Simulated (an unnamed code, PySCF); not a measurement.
Gas-phase enthalpy of formation at 298 K, by the atomisation route, of OCO (SMILES; CH4O2). Structures are relaxed separately at B3LYP-D3(BJ)/def2-TZVP in the unnamed code, one conformer each, not searched for the lowest. Valence correlation only, unless marked. Open shells are spin-unrestricted. Spin-orbit coupling is left out. Non-relativistic. CBS(X,Y): correlation extrapolated as X^-3; Hartree-Fock from the larger set. [CCSD(T)-MP2]/basis is that difference in the basis named. Thermal terms are rigid-rotor harmonic-oscillator values from B3LYP-D3(BJ) frequencies (PySCF) at 298.15 K and 1 atm. 1 Eh = 627.5095 kcal/mol.

```csv
species,count,"E, RI-MP2/CBS(aug-cc-pVTZ,aug-cc-pVQZ)+[CCSD(T)-MP2]/aug-cc-pVTZ (unnamed code) (Eh)","E, PBE/def2-TZVPD (unnamed code) (Eh)",measured ΔHf at 0 K (kcal/mol),H(298) - H(0) of the element (kcal/mol)
OCO,1,-190.79404,-190.82519,-,-
C atom,1,-37.79159,-37.79605,169.98,0.25
H atom,4,-0.49995,-0.49962,51.63,1.01
O atom,2,-75.00563,-75.01069,58.99,1.04
```

Molecule: zero-point energy 35.79, H(298) - H(0) 2.98 kcal/mol. The route leaves out scalar relativity and anharmonic zero-point terms, the atoms' spin-orbit terms, and in the frozen-core level the core correlation. Atomic data: G2/97 table in ASE.

**Question.** Work out De, D0 and ΔHf at 0 and 298 K at both levels, and their errors against the measured value.

**Answer.** 
The atoms' values sum to 494.48 (0 K) and 6.37 (thermal), in kcal/mol.
- RI-MP2/CBS(aug-cc-pVTZ,aug-cc-pVQZ)+[CCSD(T)-MP2]/aug-cc-pVTZ: De = 622.11; D0 = 622.11 - 35.79 = 586.32; ΔHf(0 K) = 494.48 - 586.32 = -91.84; ΔHf(298 K) = -91.84 + 2.98 - 6.37 = -95.23; error -1.4.
- PBE/def2-TZVPD: De = 633.33; D0 = 633.33 - 35.79 = 597.54; ΔHf(0 K) = 494.48 - 597.54 = -103.06; ΔHf(298 K) = -103.06 + 2.98 - 6.37 = -106.45; error -12.7.
Measured: -93.8 kcal/mol (Active Thermochemical Tables 1.112 (ions: stationary electron), as tabulated in the package chemicals).
